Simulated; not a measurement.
A run for the program: R-CCSD(T)/def2-SVPD on SiH4 (SMILES [SiH4]) with ghost functions, monomers drawn apart or pushed together.

Input:
```yaml
crystal:
  periodic: [false, false, false]
  atoms:
    - {symbol: Si, position_ang: [-0.04432004, -0.30236445, 0.09889973]}
    - {symbol: H, position_ang: [0.63094637, -1.58136618, 0.40109722]}
    - {symbol: H, position_ang: [-1.41016514, -0.30164949, 0.66879936]}
    - {symbol: H, position_ang: [-0.13677425, -0.12743474, -1.37007421]}
    - {symbol: H, position_ang: [0.72520626, 0.82593718, 0.66896563]}
basis:
  gaussian:
    orbitals: def2-SVPD
    ghost_atoms:
      - {symbol: C, position_ang: [-0.90088235, 1.31252176, 5.13651237]}
      - {symbol: Br, position_ang: [0.00804751, -0.39940539, 5.40791555]}
      - {symbol: H, position_ang: [-0.22488960, 1.95714873, 4.58622173]}
      - {symbol: H, position_ang: [-1.12937337, 1.72123600, 6.11437682]}
      - {symbol: H, position_ang: [-1.80339105, 1.11624441, 4.56878852]}
magnetization: {spin_polarized: false}
correlation: {method: ccsd_t, electrons: outside_noble_gas}
scf: {lower_state_search: off}
```

Output:

```
Functional definition: HF
[...]
these checks for a lower state are left out or cut short: stability, starts, cluster_reference, orbital_swaps, neighbouring_geometries, increment
integrals: 0.28 GiB planned
1130 factors; integrals over basis functions are off by at most 9.8e-4 eV
mean field: 0.27 GiB planned
mean field evaluation 1: about -7922.1945 eV, gradient 9.6e0 eV
mean field evaluation 2: about -7922.1944 eV, gradient 9.6e0 eV
mean field evaluation 4: about -7922.7629 eV, gradient 3.5e-1 eV
mean field evaluation 8: about -7922.7636 eV, gradient 2.2e-5 eV
mean field -7922.76362280 eV, -291.1561928960 hartree, gradient 4.6e-7 eV, S^2 0.000000; 0 other end points of the search recorded, 0 dependent functions left out
5 core orbitals not correlated
reference -7922.76362280 eV, -291.1561928960 hartree; 4, 4 occupied and 132, 132 virtual orbitals, 1130 factors
second order -3.29465145 eV of doubles, -0.00000000 eV of singles
coupled cluster: 0.79 GiB planned
cycle   1  -3.92133050 eV  change   -6.3e-1 eV  update   5.5e-2
cycle   2  -4.14044921 eV  change   -2.2e-1 eV  update   1.8e-2
cycle   3  -4.14452085 eV  change   -4.1e-3 eV  update   4.1e-3
cycle   4  -4.14340752 eV  change    1.1e-3 eV  update   1.3e-3
cycle   5  -4.14317694 eV  change    2.3e-4 eV  update   3.8e-4
cycle   6  -4.14313225 eV  change    4.5e-5 eV  update   7.5e-5
cycle   7  -4.14313894 eV  change   -6.7e-6 eV  update   2.0e-5
cycle   8  -4.14314339 eV  change   -4.5e-6 eV  update   6.0e-6
perturbative correction -0.07780906 eV, -0.0028594303 hartree
Total energy: -7926.98457526 eV, -291.3113100377 hartree
Checks for a lower state left out: stability, starts, cluster_reference, orbital_swaps, neighbouring_geometries, increment
```

The calculation finished and met its thresholds.

Cost: about 8 core-seconds (a rough figure).
